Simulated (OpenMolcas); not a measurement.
# A workflow on C2H2FN (SMILES FC1=CN1), part 2 of 2

OpenMolcas 26.06. Earlier steps stand in the parts before.

## Step 5: A geometry optimisation at CASSCF(8,7)/ANO-RCC-VDZ (DKH2, RICD fitting) (run 17)

step17.inp

```
>>> EXPORT MOLCAS_PRINT=2

&GATEWAY
 Coord
 6
 angstrom
 F       -0.156210      -1.663370       1.056540
 C       -0.103230      -0.635960       0.257410
 C        0.430360       0.037080      -0.692890
 N       -0.771960       0.623240       0.075640
 H        1.088840       0.313540      -1.469500
 H       -0.487800       1.325460       0.772800
 Basis=ANO-RCC-VDZ
 Group=NoSym
 RICD
>>> COPY $CurrDir/step2.RasOrb $Project.RasOrb
>>> EXPORT MOLCAS_MAXITER=40
>>> Do While

&SEWARD

&RASSCF
 FileOrb=$Project.RasOrb
 Spin=1
 Nactel=8 0 0
 Inactive=11
 Ras2=7
 OrbListing=Nothing

&SLAPAF
>>> EndDo
```

Command:

```
$ export MOLCAS_MEM=1860
$ pymolcas step17.inp > step17.log
```

The program printed:

```text
--- Start Module: gateway ---

                                              &GATEWAY

                       available to each process: 1.9 GB of memory, 1 thread

++    Symmetry information:
      ---------------------

                    Character Table for C1

                             E
                    a        1  x, y, xy, Rz, z, xz, Ry, yz, Rx, I
--

++    Basis set information:
      ----------------------

      Basis set label: F.ANO-RCC...3S2P.

      Electronic valence basis set:
      ------------------
      Associated Effective Charge   9.000000 au
      Associated Actual Charge      9.000000 au
      Nuclear Model: Point charge

      Shell  nPrim  nBasis  Cartesian Spherical Contaminant
         s      14       3        X
         p       9       2        X

      Basis set label: C.ANO-RCC...3S2P.

      Electronic valence basis set:
      ------------------
      Associated Effective Charge   6.000000 au
      Associated Actual Charge      6.000000 au
      Nuclear Model: Point charge

      Shell  nPrim  nBasis  Cartesian Spherical Contaminant
         s      14       3        X
         p       9       2        X

      Basis set label: N.ANO-RCC...3S2P.

      Electronic valence basis set:
      ------------------
      Associated Effective Charge   7.000000 au
      Associated Actual Charge      7.000000 au
      Nuclear Model: Point charge

      Shell  nPrim  nBasis  Cartesian Spherical Contaminant
         s      14       3        X
         p       9       2        X

      Basis set label: H.ANO-RCC...2S.

      Electronic valence basis set:
      ------------------
      Associated Effective Charge   1.000000 au
      Associated Actual Charge      1.000000 au
      Nuclear Model: Point charge

      Shell  nPrim  nBasis  Cartesian Spherical Contaminant
         s       8       2        X
--

++    Molecular structure info:
      -------------------------

                    ************************************************
                    **** Cartesian Coordinates / bohr, angstrom ****
                    ************************************************

     Center  Label                x              y              z                     x              y              z
        1      F1              -0.295194      -3.143314       1.996571             -0.156210      -1.663370       1.056540
        2      C2              -0.195076      -1.201790       0.486434             -0.103230      -0.635960       0.257410
        3      C3               0.813263       0.070071      -1.309372              0.430360       0.037080      -0.692890
        4      N4              -1.458793       1.177753       0.142939             -0.771960       0.623240       0.075640
        5      H5               2.057609       0.592505      -2.776953              1.088840       0.313540      -1.469500
        6      H6              -0.921808       2.504756       1.460380             -0.487800       1.325460       0.772800

                    ***************************************
                    *    InterNuclear Distances / bohr    *
                    ***************************************

               1 F1            2 C2            3 C3            4 N4            5 H5            6 H6
    1 F1       0.000000
    2 C2       2.461717        0.000000
    3 C3       4.741707        2.420599        0.000000
    4 N4       4.843711        2.716099        2.915202        0.000000
    5 H5       6.502196        4.352446        1.993772        4.607968        0.000000
    6 H6       5.707963        3.900666        4.075499        1.945493        5.521651        0.000000

                    *******************************************
                    *    InterNuclear Distances / angstrom    *
                    *******************************************

               1 F1            2 C2            3 C3            4 N4            5 H5            6 H6
    1 F1       0.000000
    2 C2       1.302685        0.000000
    3 C3       2.509203        1.280926        0.000000
    4 N4       2.563181        1.437298        1.542659        0.000000
    5 H5       3.440814        2.303215        1.055059        2.438432        0.000000
    6 H6       3.020524        2.064144        2.156661        1.029511        2.921932        0.000000

                    **************************************
                    *    Valence Bond Angles / degree    *
                    **************************************
                          Atom centers                 Phi
                      1 F1       2 C2       3 C3       152.43
                      1 F1       2 C2       4 N4       138.56
                      3 C3       2 C2       4 N4        68.88
                      2 C2       3 C3       4 N4        60.36
                      2 C2       3 C3       5 H5       160.69
                      4 N4       3 C3       5 H5       138.90
                      2 C2       4 N4       3 C3        50.76
                      2 C2       4 N4       6 H6       112.55
                      3 C3       4 N4       6 H6       112.42

           ***************************************************************
[... 146 lines left out ...]
                                         RASSCF iterations: Energy and convergence statistics
[... 17 lines left out ...]
      Note: transformation to natural orbitals
[... 3 lines left out ...]
      energy=    -230.816155
[... 8 lines left out ...]
      Natural orbitals and occupation numbers for root  1
[... 6 lines left out ...]
++    Final optimization conditions:
[... 13 lines left out ...]
      Final state energy(ies):
[... 3 lines left out ...]
      Von Neumann Entropy (Root   1) =  0.55163
[... 77 lines left out ...]
      Natural orbitals for root   1 are written to the RASORB.1 file
[... 80 lines left out ...]
 Convergence test a la Schlegel.
[... 1 line left out ...]
 Convergence criterion on step/parameter<=: 3.0E-04
[... 18 lines left out ...]
  force constant weighted redundant internal coordinates.
[... 21 lines left out ...]
       +  Value      Threshold Converged? +  Value      Threshold Converged? +
[... 111 lines left out ...]
Iter      Energy       Change     Norm      Max    Element    Max     Element     Final Energy Update Update   Index
[... 12 lines left out ...]
 Convergence not reached yet!
[... 63 lines left out ...]
       +  Value      Threshold Converged? +  Value      Threshold Converged? +
[... 63 lines left out ...]
Iter      Energy       Change     Norm      Max    Element    Max     Element     Final Energy Update Update   Index
[... 14 lines left out ...]
 Convergence not reached yet!
[... 65 lines left out ...]
       +  Value      Threshold Converged? +  Value      Threshold Converged? +
[... 63 lines left out ...]
Iter      Energy       Change     Norm      Max    Element    Max     Element     Final Energy Update Update   Index
[... 16 lines left out ...]
 Convergence not reached yet!
[... 66 lines left out ...]
       +  Value      Threshold Converged? +  Value      Threshold Converged? +
[... 63 lines left out ...]
Iter      Energy       Change     Norm      Max    Element    Max     Element     Final Energy Update Update   Index
[... 15 lines left out ...]
 Convergence not reached yet!
[... 65 lines left out ...]
       +  Value      Threshold Converged? +  Value      Threshold Converged? +
[... 63 lines left out ...]
Iter      Energy       Change     Norm      Max    Element    Max     Element     Final Energy Update Update   Index
[... 15 lines left out ...]
 Convergence not reached yet!
[... 64 lines left out ...]
       +  Value      Threshold Converged? +  Value      Threshold Converged? +
[... 62 lines left out ...]
Iter      Energy       Change     Norm      Max    Element    Max     Element     Final Energy Update Update   Index
[... 15 lines left out ...]
 Convergence not reached yet!
[... 64 lines left out ...]
       +  Value      Threshold Converged? +  Value      Threshold Converged? +
[... 62 lines left out ...]
Iter      Energy       Change     Norm      Max    Element    Max     Element     Final Energy Update Update   Index
[... 15 lines left out ...]
 Convergence not reached yet!
[... 64 lines left out ...]
       +  Value      Threshold Converged? +  Value      Threshold Converged? +
[... 14 lines left out ...]
  Geometrical information of the final structure
[... 6 lines left out ...]
 * Nuclear coordinates of the final structure / bohr     *
[... 124 lines left out ...]
      Nuclear repulsion energy =  103.26765687
[... 41 lines left out ...]
      highest root included in the CI            1
      max. size of the explicit Hamiltonian    200
--

++    Optimization specifications:
      ----------------------------

      RASSCF algorithm: LK RI/DF
      Maximum number of macro iterations       200
      Maximum number of SX iterations          100
      Threshold for RASSCF energy            1.000E-08
      Threshold for max MO rotation          1.000E-01
      Threshold for max BLB element          1.000E-04
      Level shift parameter                  5.000E-01
      Make Quasi-Newton update
--
      Starting CI array(s) will be read from file

      File JOBOLD not found -- use JOBIPH.
      The MO-coefficients are taken from the file:
      JOBIPH
      Title:(No title given)

      Total molecular charge    0.00

      ************************************************************************************************************************
      *                                            Wave function control section                                             *
      ************************************************************************************************************************

                                         RASSCF iterations: Energy and convergence statistics
                                         ----------------------------------------------------

          iter iter root      energy       change     param      element    value   shift minimum  type update hh:mm:ss
 reading initial CI vectors from JOBIPH
 Nr of preliminary CI iterations:   1
        1   1    6    1  -230.82885893    0.00E+00   9.04E-05   10  29 1 -6.23E-05   0.03   0.00    SX    NO    0:00:00
        2   1    5    1  -230.82885896   -2.61E-08*  5.75E-05   10  29 1 -2.02E-05   0.03   0.00    SX    NO    0:00:00
        3   1    4    1  -230.82885896   -3.05E-09   3.55E-05   10  21 1 -8.28E-06   0.03   0.00    SX    NO    0:00:00
        4   3    4    1  -230.82885897   -5.97E-09   4.05E-05   13  38 1  1.23E-05   0.03   0.00    SX    NO    0:00:00
      Convergence after  4 iterations
        5   1    4    1  -230.82885897   -8.71E-10   4.05E-05    5  40 1 -1.99E-06   0.03   0.00    SX    NO    0:00:00

      ************************************************************************************************************************
                                                      Wave function printout:
                       occupation of active orbitals, and spin coupling of open shells (u,d: Spin up or down)
      ************************************************************************************************************************

      Note: transformation to natural orbitals
      has been made, which may change the order of the CSFs.

      printout of CI-coefficients larger than  0.05 for root  1
      energy=    -230.828859
      conf/sym  1111111     Coeff  Weight
             1  2222000   0.94526 0.89351
            71  2202200  -0.10698 0.01144
            72  2202ud0  -0.07499 0.00562
[... 11 lines of this table left out ...]
           224  uu22d0d   0.05644 0.00319

      Natural orbitals and occupation numbers for root  1
      sym 1:   1.960940   1.908584   1.913968   1.995078   0.095052   0.087512   0.038866

      ************************************************************************************************************************
      *                                                    Final results                                                     *
      ************************************************************************************************************************

++    Final optimization conditions:
      ------------------------------

      Average CI energy                            -230.82885897
      RASSCF energy for state  1                   -230.82885897
      Super-CI energy                                -0.00000000
      RASSCF energy change                            0.00000000
      Max change in MO coefficients               3.736E-05
      Max non-diagonal density matrix element     4.047E-05
      Maximum BLB matrix element                 -1.992E-06
      (orbital pair   5,  40 in symmetry   1)
      Norm of electronic gradient            1.283E-05
--

      Final state energy(ies):
      ------------------------

::    RASSCF root number  1 Total energy:   -230.82885897
      Von Neumann Entropy (Root   1) =  0.67346

      Mulliken population analysis for root number:  1
      -----------------------------------------------

++    Molecular charges:
      ------------------

      Mulliken charges per centre
      ---------------------------

                F1      C2      C3      N4      H5      H6
      Total    9.3356  5.5571  6.0588  7.3878  0.8714  0.7894

      N-E     -0.3356  0.4429 -0.0588 -0.3878  0.1286  0.2106

      Total electronic charge=   30.000000

      Total            charge=   -0.000000
--

      Expectation values of various properties for root number:  1
      -----------------------------------------------------------

++    Molecular properties:
      ---------------------

      Charge (e):
                      =   -0.0000
      Dipole Moment (debye):
      Origin of the operator (angstrom)=   -0.1534   -0.4656    0.2586
                   X=  2.2266E+00               Y=  1.3731E+00               Z= -4.8864E-01           Total=  2.6612E+00
      Quadrupole Moment (debye*angstrom):
      Origin of the operator (angstrom)=   -0.1534   -0.4656    0.2586
                  XX= -2.4683E+01              XY=  1.9311E+00              XZ= -2.8747E+00              YY= -2.3966E+01
                  YZ=  2.8615E+00              ZZ= -2.1183E+01
      In traceless form (debye*angstrom)
                  XX= -2.1090E+00              XY=  2.8967E+00              XZ= -4.3121E+00              YY= -1.0325E+00
                  YZ=  4.2923E+00              ZZ=  3.1415E+00
--

      LoProp population analysis for root number:  1
      -----------------------------------------------

++    LoProp analysis:
      ----------------

++    Static properties:
      ------------------

      LoProp Charges per center

                   F1       C2       C3       N4       H5       H6
      Nuclear      9.0000   6.0000   6.0000   7.0000   1.0000   1.0000
      Electronic  -9.2702  -5.6588  -6.1150  -7.3321  -0.8354  -0.7885

      Total       -0.2702   0.3412  -0.1150  -0.3321   0.1646   0.2115
--

      Natural Bond Order analysis for root number:  1

++    Natural Bond Order analysis
      ---------------------------
      Based on LoProp computed density
      -------------------------------------------------------------------------------------
      Atom A       Atom B       Bond Order
      -------------------------------------------------------------------------------------
      NBO located      1.000 non-bonded electrons on atom F1
      NBO located      0.977 non-bonded electrons on atom F1
      NBO located      0.994 non-bonded electrons on atom C2
      NBO located      0.996 non-bonded electrons on atom C3
      NBO located      0.999 non-bonded electrons on atom N4
      The remaining   10.991 electrons are to be considered as diffuse
--

--

      Average orbitals are written to the RASORB file
      Natural orbitals for root   1 are written to the RASORB.1 file
      Spin density orbitals for root   1 are written to the SPDORB.1 file

--- Stop Module: last_energy /rc=_RC_ALL_IS_WELL_ ---
--- Module last_energy spent 1 second ---

>>> END DO

.##################.
.# Happy landing! #.
.##################.

    Timing: Wall=41.87 User=35.59 System=6.07
```

It took 43 s on 1 thread of Arm Neoverse V1, shared host; peak memory 0.088 GiB.

Step by step:

```csv
step,energy from the first frame kept (eV),largest force (eV/Å)
0,0.0000,4.4293
1,-0.2020,2.4040
2,-0.3160,0.6794
3,-0.3312,0.2983
4,-0.3365,0.1865
5,-0.3389,0.1860
6,-0.3414,0.1925
7,-0.3440,0.1807
8,-0.3452,0.1066
9,-0.3455,0.0449
10,-0.3456,0.0207
11,-0.3456,0.0183
12,-0.3457,0.0151
13,-0.3457,0.0073
14,-0.3457,0.0034
```

After the run. Bond lengths: F1–C2 1.339 Å, C2–C3 1.279 Å, C2–N4 1.488 Å, C3–H5 1.061 Å, N4–H6 1.024 Å. Angles: F1–C2–C3 145.3°, F1–C2–N4 134.4°, C3–C2–N4 79.8°, C2–C3–H5 159.0°, C2–N4–H6 108.9°. A long bond or contact: C3–N4 1.783 Å.

## Step 6: Overview of the runs

| run | level | start basis | integral approximation | partner | energy (Eh) | dipole moment (D) of the reference | wall time |
| --- | --- | --- | --- | --- | --- | --- | --- |
| 1 | HF/ANO-RCC-MB (DKH2) | – | none | base | -230.527872 | 2.18 | 2.5 s |
| 2 | CASSCF(8,7)/ANO-RCC-VDZ (DKH2, RICD fitting, 4 states averaged) | ANO-RCC-MB | RICD | base | -230.798912 | 2.61 | 11 s |
| 3 | CASPT2[IPEA 0](8,7)/ANO-RCC-VDZ (DKH2, RICD fitting, ipea shift 0 Eh, pt2 variant SS, 4 states averaged) | – | RICD | rattled | -231.123193 | 2.52 | 6.9 s |
| 4 | CASSCF(8,7)/ANO-RCC-VDZ (DKH2, RICD fitting, 4 states averaged) | – | RICD | base | -230.798911 | 2.61 | 4.2 s |
| 5 | DMRG(8,7)/ANO-RCC-VDZ (DKH2, RICD fitting, bond dimension 16) | – | RICD | base | -230.813009 | 2.68 | 40 s |
| 6 | MC-PDFT[tBLYP](8,7)/ANO-RCC-VDZ (DKH2, RICD fitting, 4 states averaged) | – | RICD | triplet | -231.784151 | 2.64 | 6.9 s |
| 7 | CASPT2[IPEA 0](8,7)/ANO-RCC-VDZ (DKH2, RICD fitting, ipea shift 0 Eh, pt2 variant XMS, root 4, 4 states averaged) | – | RICD | base | -230.792433 | – | 11 s |
| 8 | MC-PDFT[ftPBE](8,7)/ANO-RCC-VDZ (DKH2, RICD fitting, 4 states averaged) | – | RICD | base | -231.789398 | – | 6 s |
| 9 | CASPT2(8,7)/ANO-RCC-VDZ (DKH2, RICD fitting, ipea shift 0.25 Eh, pt2 variant XMS, real shift 0.3 Eh, 4 states averaged) | – | RICD | base | -231.123738 | 2.61 | 6 s |
| 10 | PC-NEVPT2(8,7)/ANO-RCC-VDZ (DKH2, RICD fitting, pt2 variant QD-PC-NEVPT2, 4 states averaged) | – | RICD | base | -231.117318 | 2.61 | 6.6 s |
| 11 | CASPT2[IPEA 0](8,7)/ANO-RCC-VDZ (DKH2, RICD fitting, ipea shift 0 Eh, pt2 variant XMS, 4 states averaged) | – | RICD | base | -231.129072 | 2.61 | 6.6 s |
| 12 | CASPT2(8,7)/ANO-RCC-VDZ (DKH2, RICD fitting, ipea shift 0.25 Eh, pt2 variant MS, 4 states averaged, second multiplicity 3) | – | RICD | base | -231.120832 | – | 8.7 s |
| 13 | CASPT2[IPEA 0](8,7)/ANO-RCC-VDZ (DKH2, RICD fitting, ipea shift 0 Eh, pt2 variant MS, 4 states averaged) | – | RICD | base | -231.122340 | 2.61 | 6.6 s |
| 14 | CASSCF(8,7)/ANO-RCC-VDZ (DKH2, RICD fitting, root 4, 4 states averaged) | – | RICD | base | -230.454865 | – | 5.4 s |
| 15 | CASSCF(8,7)/ANO-RCC-VDZ (DKH2, RICD fitting, 4 states averaged, root 2) | – | RICD | base | not converged | – | 2.9 min |
| 16 | MC-PDFT[trevPBE](8,7)/ANO-RCC-VDZ (DKH2, RICD fitting, 4 states averaged) | – | RICD | base | -231.896039 | 2.61 | 6.3 s |
| 17 | CASSCF(8,7)/ANO-RCC-VDZ (DKH2, RICD fitting) | – | RICD | base | -230.828859 | 2.66 | 43 s |

## Step 7: What came out

This closing draws on all 2 parts.

| quantity | value |
| --- | --- |
| run 17, CASSCF(8,7)/ANO-RCC-VDZ: total energy at the end | -230.82886 Eh |
| run 17, CASSCF(8,7)/ANO-RCC-VDZ: dipole moment (CASSCF density) | 2.66 D |

What this shows: In run 1 the basis is minimal, so the values are rough. All runs together took 5.8 min, the longest 2.9 min. 1 of the 17 runs did not end normally.
